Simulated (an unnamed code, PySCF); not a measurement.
System: CH$_{6}$BN$_{2}$, net charge 0, doublet state. It need not be the lowest isomer of its formula. 
Geometry from a B3LYP-D3(BJ)/def2-TZVP (unnamed code) optimisation:
```xyz
10

C     -0.7658    -1.3063    -0.3274
B     -0.0033    -0.0056    -0.0014
N     -0.6367     1.0067     0.7725
N      1.3261     0.1694    -0.4778
H     -1.7800    -1.4968     0.0076
H     -0.3360    -2.1128    -0.9122
H     -0.2063     1.8789     1.0254
H     -1.5731     0.9070     1.1198
H      1.7945    -0.5294    -1.0252
H      1.8859     0.9864    -0.3073
```
Charge 0, spin multiplicity 2.


Property: enthalpy of formation at 298 K (from the atomisation energy, B3LYP-D3(BJ)/def2-TZVP harmonic zero-point and thermal terms from PySCF, and the atoms' enthalpies of formation in the G2/97 table, which holds older values for B and Si; no spin-orbit terms, and no core term in the frozen-core levels), in kJ/mol. Valence correlation only, unless marked. Open shells are spin-unrestricted. No spin-orbit coupling. Non-relativistic. The coupled-cluster limit lacks core correlation, which all-electron functionals hold. Basis-set limits of correlation are two-point, X^-3; Hartree-Fock from the larger set.

```tsv
level	program	enthalpy of formation at 298 K (kJ/mol)	minus last row
HF/STO-3G	unnamed code	553.1	616.7
RI-MP2/cc-pVQZ	unnamed code	-69.4	-5.8
SCS-MP2/aug-cc-pVTZ	unnamed code	-33.2	30.4
CCSD(T)/STO-3G	unnamed code	142.3	205.9
CCSD(T)/6-31G	unnamed code	522.2	585.8
CCSD(T)/cc-pVQZ	unnamed code	-20.5	43.1
CCSD(T)/CBS(aug-cc-pVTZ,aug-cc-pVQZ)	unnamed code	-63.6	0.0
```
